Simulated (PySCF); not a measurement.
PySCF input for carbonyl sulfide anion (COS), SMILES O=C=S (connectivity only; charge and spin as stated), charge -1, multiplicity 2, B3LYP/def2-TZVPD. Geometry optimised at PBE0-D3(BJ)/def2-TZVPD. The multiplicity is an assumed one; other spin states were not compared.

```python
import numpy as np
from pyscf import gto, scf, dft, lo
from pyscf.data import radii
from pyscf.prop.polarizability import uks as pol

mol = gto.M(
    atom='''
    O     0.17465665   -1.65097294    0.00000000
    C    -0.38489763   -0.58605013    0.00000000
    S     0.05700829    1.04525527    0.00000000
    ''',
    basis='def2-TZVPD',
    charge=-1,
    spin=1,
    max_memory=1600,
    verbose=4,
)
mf = dft.UKS(mol, xc='b3lyp').density_fit(auxbasis='def2-universal-jkfit')
mf.grids.level = 3
mf.conv_tol = 1e-10
mf.max_cycle = 100
mf.kernel()
fine, coarse = mf.grids, dft.Grids(mol).set(level=1).build(with_non0tab=True)
for _ in range(3):  # follow internal instabilities
    mf.grids = coarse
    mo, _, stable, _ = mf.stability(return_status=True, nroots=4)
    mf.grids = fine
    if stable:
        break
    mf.kernel(mf.make_rdm1(mo, mf.mo_occ))
mf.analyze()

# [left out here: the lines that compute and print the populations, bond orders and multipoles]
```

Log of the run:

```
PySCF version 2.14.0

[INPUT] verbose = 4
[INPUT] num. atoms = 3
[INPUT] num. electrons = 31
[INPUT] charge = -1
[INPUT] spin (= nelec alpha-beta = 2S) = 1
[INPUT] symmetry False subgroup None
[INPUT] Mole.unit = angstrom
[INPUT] Symbol           X                Y                Z      unit          X                Y                Z       unit  Magmom
[INPUT]  1 O      0.174656650000  -1.650972940000   0.000000000000 AA    0.330053234334  -3.119886695668   0.000000000000 Bohr   0.0
[INPUT]  2 C     -0.384897630000  -0.586050130000   0.000000000000 AA   -0.727351106694  -1.107474240966   0.000000000000 Bohr   0.0
[INPUT]  3 S      0.057008290000   1.045255270000   0.000000000000 AA    0.107730054930   1.975246190558   0.000000000000 Bohr   0.0

nuclear repulsion = 76.2707722937483
number of shells = 43
number of NR pGTOs = 179
number of NR cGTOs = 123
basis = def2-TZVPD
ecp = {}


[settings echo left out]
init E= -511.830588837953
  alpha nocc = 16  HOMO = -0.155282751090247  LUMO = -0.0793885416943212
  beta  nocc = 15  HOMO = -0.297537719954654  LUMO = -0.155282751090233

WARN: HOMO -0.155282751090247 >= LUMO -0.155282751090233

cycle= 1 E= -511.507051857804  delta_E= 0.324  |g|= 0.528  |ddm|= 1.25
  alpha nocc = 16  HOMO = 0.121045396926939  LUMO = 0.171170387315788
  beta  nocc = 15  HOMO = 0.0456449027802858  LUMO = 0.139448922872305
  HOMO = 0.121045396927  LUMO = 0.139448922872  gap/eV = 0.50079
cycle= 2 E= -510.906000772913  delta_E= 0.601  |g|= 1.31  |ddm|= 32.3
  alpha nocc = 16  HOMO = 0.0493491745024528  LUMO = 0.148967461918834
  beta  nocc = 15  HOMO = -0.0113720126850027  LUMO = 0.126569066879302
  HOMO = 0.0493491745025  LUMO = 0.126569066879  gap/eV = 2.10126
cycle= 3 E= -511.598019128241  delta_E= -0.692  |g|= 0.198  |ddm|= 29.7
  alpha nocc = 16  HOMO = 0.0375061069875926  LUMO = 0.142551729538933
  beta  nocc = 15  HOMO = -0.0507379056033576  LUMO = 0.12169070296101
  HOMO = 0.0375061069876  LUMO = 0.121690702961  gap/eV = 2.29078
[...]
MO #122 energy= 22.6953385676341   | 22.7058679006259   occ= 0 | 0
MO #123 energy= 44.0813436944911   | 44.0874412064686   occ= 0 | 0

To work with the spin densities directly, `use mulliken_meta_spin()` only printing them here.

 ** Mulliken spin pop alpha/beta on meta-lowdin orthogonal AOs **
 ** Mulliken Spin Density (per AO)  **
spin_pop of  0 O 1s       -0.00000
spin_pop of  0 O 2s        0.00402
spin_pop of  0 O 3s        0.00287
spin_pop of  0 O 4s        0.00377
spin_pop of  0 O 5s        0.00514
spin_pop of  0 O 6s        0.00215
spin_pop of  0 O 2px       0.17850
spin_pop of  0 O 2py       0.00878
spin_pop of  0 O 2pz      -0.00612
spin_pop of  0 O 3px       0.00172
spin_pop of  0 O 3py       0.00070
spin_pop of  0 O 3pz       0.00006
spin_pop of  0 O 4px       0.00073
spin_pop of  0 O 4py       0.00066
spin_pop of  0 O 4pz      -0.00000
spin_pop of  0 O 5px       0.00010
spin_pop of  0 O 5py       0.00024
spin_pop of  0 O 5pz      -0.00000
spin_pop of  0 O 3dxy      0.00021
spin_pop of  0 O 3dyz     -0.00006
spin_pop of  0 O 3dz^2     0.00016
spin_pop of  0 O 3dxz      0.00001
spin_pop of  0 O 3dx2-y2    0.00011
spin_pop of  0 O 4dxy     -0.00002
spin_pop of  0 O 4dyz     -0.00001
spin_pop of  0 O 4dz^2     0.00008
spin_pop of  0 O 4dxz     -0.00000
spin_pop of  0 O 4dx2-y2    0.00067
spin_pop of  0 O 5dxy      0.00029
spin_pop of  0 O 5dyz     -0.00002
spin_pop of  0 O 5dz^2     0.00000
spin_pop of  0 O 5dxz     -0.00000
spin_pop of  0 O 5dx2-y2    0.00143
spin_pop of  0 O 4f-3      0.00000
spin_pop of  0 O 4f-2     -0.00000
spin_pop of  0 O 4f-1      0.00002
spin_pop of  0 O 4f+0      0.00001
spin_pop of  0 O 4f+1      0.00002
spin_pop of  0 O 4f+2     -0.00001
spin_pop of  0 O 4f+3      0.00003
spin_pop of  1 C 1s       -0.00000
spin_pop of  1 C 2s        0.16128
spin_pop of  1 C 3s        0.02575
spin_pop of  1 C 4s        0.00348
spin_pop of  1 C 5s        0.00370
spin_pop of  1 C 6s        0.00280
spin_pop of  1 C 2px       0.36547
spin_pop of  1 C 2py      -0.00104
spin_pop of  1 C 2pz       0.01894
spin_pop of  1 C 3px       0.00233
spin_pop of  1 C 3py       0.00017
spin_pop of  1 C 3pz       0.00006
spin_pop of  1 C 4px       0.00002
spin_pop of  1 C 4py      -0.00002
spin_pop of  1 C 4pz      -0.00002
spin_pop of  1 C 3dxy      0.00011
spin_pop of  1 C 3dyz      0.00003
spin_pop of  1 C 3dz^2     0.00031
spin_pop of  1 C 3dxz     -0.00042
spin_pop of  1 C 3dx2-y2    0.00291
spin_pop of  1 C 4dxy     -0.00006
spin_pop of  1 C 4dyz     -0.00001
spin_pop of  1 C 4dz^2     0.00003
spin_pop of  1 C 4dxz      0.00001
spin_pop of  1 C 4dx2-y2    0.00249
spin_pop of  1 C 5dxy      0.00006
spin_pop of  1 C 5dyz     -0.00009
spin_pop of  1 C 5dz^2     0.00001
spin_pop of  1 C 5dxz      0.00001
spin_pop of  1 C 5dx2-y2    0.00389
spin_pop of  1 C 4f-3     -0.00014
spin_pop of  1 C 4f-2     -0.00000
spin_pop of  1 C 4f-1      0.00002
spin_pop of  1 C 4f+0      0.00004
spin_pop of  1 C 4f+1      0.00007
spin_pop of  1 C 4f+2     -0.00005
spin_pop of  1 C 4f+3      0.00019
spin_pop of  2 S 1s       -0.00000
spin_pop of  2 S 2s        0.00000
spin_pop of  2 S 3s       -0.00016
spin_pop of  2 S 4s        0.01176
spin_pop of  2 S 5s        0.00841
spin_pop of  2 S 6s        0.00390
spin_pop of  2 S 2px       0.00001
spin_pop of  2 S 2py       0.00001
spin_pop of  2 S 2pz      -0.00000
spin_pop of  2 S 3px       0.14541
spin_pop of  2 S 3py       0.03090
spin_pop of  2 S 3pz      -0.01201
spin_pop of  2 S 4px       0.00347
spin_pop of  2 S 4py       0.00072
spin_pop of  2 S 4pz      -0.00044
spin_pop of  2 S 5px       0.00021
spin_pop of  2 S 5py       0.00028
spin_pop of  2 S 5pz      -0.00003
spin_pop of  2 S 6px       0.00021
spin_pop of  2 S 6py      -0.00007
spin_pop of  2 S 6pz      -0.00000
spin_pop of  2 S 7px       0.00013
spin_pop of  2 S 7py      -0.00003
spin_pop of  2 S 7pz      -0.00001
spin_pop of  2 S 3dxy      0.00132
spin_pop of  2 S 3dyz      0.00005
spin_pop of  2 S 3dz^2    -0.00023
spin_pop of  2 S 3dxz      0.00007
spin_pop of  2 S 3dx2-y2    0.00213
spin_pop of  2 S 4dxy      0.00122
spin_pop of  2 S 4dyz      0.00004
spin_pop of  2 S 4dz^2     0.00026
spin_pop of  2 S 4dxz     -0.00000
spin_pop of  2 S 4dx2-y2    0.00007
spin_pop of  2 S 5dxy      0.00275
spin_pop of  2 S 5dyz     -0.00003
spin_pop of  2 S 5dz^2     0.00050
spin_pop of  2 S 5dxz     -0.00000
spin_pop of  2 S 5dx2-y2   -0.00002
spin_pop of  2 S 4f-3      0.00013
spin_pop of  2 S 4f-2      0.00003
spin_pop of  2 S 4f-1      0.00014
spin_pop of  2 S 4f+0      0.00002
spin_pop of  2 S 4f+1      0.00003
spin_pop of  2 S 4f+2     -0.00002
spin_pop of  2 S 4f+3      0.00031
 ** Mulliken Spin Density (per atom)  **
spin density of  0 O =      0.20625
spin density of  1 C =      0.59230
spin density of  2 S =      0.20145
 ** Mulliken pop alpha/beta on meta-lowdin orthogonal AOs **
 ** Mulliken pop       alpha | beta **
pop of  0 O 1s        0.99997 | 0.99997
pop of  0 O 2s        0.84087 | 0.83684
pop of  0 O 3s        0.00808 | 0.00521
pop of  0 O 4s        0.00429 | 0.00053
pop of  0 O 5s        0.00532 | 0.00017
pop of  0 O 6s        0.00228 | 0.00014
pop of  0 O 2px       0.90597 | 0.72747
pop of  0 O 2py       0.78711 | 0.77833
pop of  0 O 2pz       0.75840 | 0.76452
pop of  0 O 3px       0.00257 | 0.00084
pop of  0 O 3py       0.00197 | 0.00127
pop of  0 O 3pz       0.00068 | 0.00062
pop of  0 O 4px       0.00082 | 0.00008
pop of  0 O 4py       0.00099 | 0.00033
pop of  0 O 4pz       0.00015 | 0.00015
pop of  0 O 5px       0.00034 | 0.00024
pop of  0 O 5py       0.00052 | 0.00028
pop of  0 O 5pz       0.00013 | 0.00013
pop of  0 O 3dxy      0.00290 | 0.00269
pop of  0 O 3dyz      0.00086 | 0.00092
pop of  0 O 3dz^2     0.00140 | 0.00124
pop of  0 O 3dxz      0.00028 | 0.00027
pop of  0 O 3dx2-y2    0.00229 | 0.00218
pop of  0 O 4dxy      0.00037 | 0.00039
pop of  0 O 4dyz      0.00005 | 0.00005
pop of  0 O 4dz^2     0.00029 | 0.00020
pop of  0 O 4dxz      0.00001 | 0.00001
pop of  0 O 4dx2-y2    0.00091 | 0.00025
pop of  0 O 5dxy      0.00050 | 0.00021
pop of  0 O 5dyz      0.00046 | 0.00048
pop of  0 O 5dz^2     0.00003 | 0.00003
pop of  0 O 5dxz      0.00006 | 0.00006
pop of  0 O 5dx2-y2    0.00161 | 0.00018
pop of  0 O 4f-3      0.00011 | 0.00011
pop of  0 O 4f-2      0.00004 | 0.00005
pop of  0 O 4f-1      0.00014 | 0.00012
pop of  0 O 4f+0      0.00003 | 0.00003
pop of  0 O 4f+1      0.00005 | 0.00003
pop of  0 O 4f+2      0.00002 | 0.00003
pop of  0 O 4f+3      0.00033 | 0.00030
pop of  1 C 1s        0.99995 | 0.99995
pop of  1 C 2s        0.66853 | 0.50725
pop of  1 C 3s        0.03053 | 0.00478
pop of  1 C 4s        0.00410 | 0.00062
pop of  1 C 5s        0.00382 | 0.00012
pop of  1 C 6s        0.00283 | 0.00004
pop of  1 C 2px       0.71800 | 0.35253
pop of  1 C 2py       0.45536 | 0.45640
pop of  1 C 2pz       0.38473 | 0.36579
pop of  1 C 3px       0.00355 | 0.00122
pop of  1 C 3py       0.00720 | 0.00703
pop of  1 C 3pz       0.00056 | 0.00050
pop of  1 C 4px       0.00031 | 0.00029
pop of  1 C 4py       0.00091 | 0.00093
pop of  1 C 4pz       0.00002 | 0.00003
pop of  1 C 3dxy      0.00286 | 0.00275
pop of  1 C 3dyz      0.00268 | 0.00265
pop of  1 C 3dz^2     0.00108 | 0.00076
pop of  1 C 3dxz      0.00053 | 0.00095
pop of  1 C 3dx2-y2    0.00531 | 0.00240
pop of  1 C 4dxy      0.00018 | 0.00024
pop of  1 C 4dyz      0.00031 | 0.00032
pop of  1 C 4dz^2     0.00006 | 0.00003
pop of  1 C 4dxz      0.00002 | 0.00001
pop of  1 C 4dx2-y2    0.00262 | 0.00013
pop of  1 C 5dxy      0.00078 | 0.00073
pop of  1 C 5dyz      0.00045 | 0.00053
pop of  1 C 5dz^2     0.00005 | 0.00004
pop of  1 C 5dxz      0.00004 | 0.00003
pop of  1 C 5dx2-y2    0.00397 | 0.00008
pop of  1 C 4f-3      0.00050 | 0.00064
pop of  1 C 4f-2      0.00001 | 0.00001
pop of  1 C 4f-1      0.00046 | 0.00045
pop of  1 C 4f+0      0.00017 | 0.00013
pop of  1 C 4f+1      0.00015 | 0.00008
pop of  1 C 4f+2      0.00012 | 0.00017
pop of  1 C 4f+3      0.00087 | 0.00068
pop of  2 S 1s        0.99999 | 0.99999
pop of  2 S 2s        0.99984 | 0.99983
pop of  2 S 3s        0.90308 | 0.90324
pop of  2 S 4s        0.01542 | 0.00366
pop of  2 S 5s        0.00898 | 0.00057
pop of  2 S 6s        0.00421 | 0.00031
pop of  2 S 2px       0.99995 | 0.99994
pop of  2 S 2py       0.99992 | 0.99992
pop of  2 S 2pz       0.99994 | 0.99994
pop of  2 S 3px       0.94707 | 0.80167
pop of  2 S 3py       0.60380 | 0.57289
pop of  2 S 3pz       0.84284 | 0.85486
pop of  2 S 4px       0.00841 | 0.00495
pop of  2 S 4py       0.00295 | 0.00223
pop of  2 S 4pz       0.00361 | 0.00405
pop of  2 S 5px       0.00100 | 0.00078
pop of  2 S 5py       0.00154 | 0.00125
pop of  2 S 5pz       0.00045 | 0.00048
pop of  2 S 6px       0.00024 | 0.00004
pop of  2 S 6py       0.00008 | 0.00015
pop of  2 S 6pz       0.00001 | 0.00001
pop of  2 S 7px       0.00020 | 0.00006
pop of  2 S 7py       0.00004 | 0.00007
pop of  2 S 7pz       0.00005 | 0.00005
pop of  2 S 3dxy      0.00363 | 0.00232
pop of  2 S 3dyz      0.00134 | 0.00129
pop of  2 S 3dz^2     0.00110 | 0.00133
pop of  2 S 3dxz      0.00016 | 0.00010
pop of  2 S 3dx2-y2    0.00496 | 0.00283
pop of  2 S 4dxy      0.00163 | 0.00040
pop of  2 S 4dyz      0.00026 | 0.00022
pop of  2 S 4dz^2     0.00032 | 0.00006
pop of  2 S 4dxz      0.00003 | 0.00003
pop of  2 S 4dx2-y2    0.00031 | 0.00024
pop of  2 S 5dxy      0.00311 | 0.00036
pop of  2 S 5dyz      0.00030 | 0.00033
pop of  2 S 5dz^2     0.00066 | 0.00015
pop of  2 S 5dxz      0.00000 | 0.00000
pop of  2 S 5dx2-y2    0.00044 | 0.00046
pop of  2 S 4f-3      0.00038 | 0.00025
pop of  2 S 4f-2      0.00007 | 0.00005
pop of  2 S 4f-1      0.00022 | 0.00008
pop of  2 S 4f+0      0.00007 | 0.00004
pop of  2 S 4f+1      0.00003 | 0.00001
pop of  2 S 4f+2      0.00008 | 0.00010
pop of  2 S 4f+3      0.00046 | 0.00015
In total            16.00000 | 15.00000
 [note: PySCF takes these on meta-Lowdin orbitals]
 ** Mulliken atomic charges   ( Nelec_alpha | Nelec_beta ) **
charge of  0O =     -0.46016  (     4.33320      4.12696 )
charge of  1C =     -0.01494  (     3.30362      2.71132 )
charge of  2S =     -0.52491  (     8.36318      8.16173 )

WARN: System has nonzero charge -1; the dipole moment is origin-dependent.
Location of origin: [0. 0. 0.]

Dipole moment(X, Y, Z, Debye): -0.09859, -0.22610,  0.00000
Mulliken charges [-0.2712 -0.1786 -0.5503] spin [-0.023   0.8718  0.1513]
lowdin charges [-0.1888 -1.0056  0.1944] spin [0.2302 0.5271 0.2427]
meta_lowdin charges [-0.4602 -0.0149 -0.5249] spin [0.2062 0.5923 0.2015]
bond order O1-C2: Mayer 1.509, Wiberg (Lowdin) 3.255
bond order O1-S3: Mayer 0.068, Wiberg (Lowdin) 0.670
bond order C2-S3: Mayer 1.598, Wiberg (Lowdin) 2.833
dipole / D [-0.0986 -0.2261  0.    ] traceless quadrupole (Buckingham) / D A [[ 2.1532  0.5316 -0.    ]
 [ 0.5316 -8.2531 -0.    ]
 [-0.     -0.      6.0999]]
ESP charges [-0.3436 -0.0423 -0.614 ]
Isotropic polarizability 67.7545457381
Polarizability anisotropy 32.4284287654
 [note: PySCF forms this from the diagonal elements only; the xy element, 8.64 bohr^3 in this frame, is left out, so the true anisotropy is larger]
```

The calculation finished and met its thresholds.

Cost: around 70 core-seconds (rough).
